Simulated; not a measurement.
Rock-salt CsF was calculated with Hartree–Fock (plane waves, PAW).

Settings: plane-wave cutoff 460 eV, 8×8×8 k mesh, Fermi–Dirac smearing 0.01 eV, scalar-relativistic PAW data made under PBE.

The cell is scaled about its equilibrium volume:

| V (Å³/atom) | P (GPa) | direct gap at Γ (eV) | smallest gap on the k mesh (eV) |
|---|---|---|---|
| 28.632 | 1.18 | 16.215 | 15.646 |
| 29.566 | 0.41 | 16.025 | 15.510 |
| 30.138 | 0.01 | 15.912 | 15.430 |
| 30.892 | -0.45 | 15.768 | 15.326 |
| 31.645 | -0.85 | 15.629 | 15.226 |

The fundamental gap (15.43 eV at the equilibrium volume, on the SCF mesh) lies elsewhere than Γ–Γ.

Note: the cell is over a tenth larger than the published one: the level's own overestimate first of all, though another phase or state, or a fault of the published cell, is possible.

Spin–orbit coupling is not included.
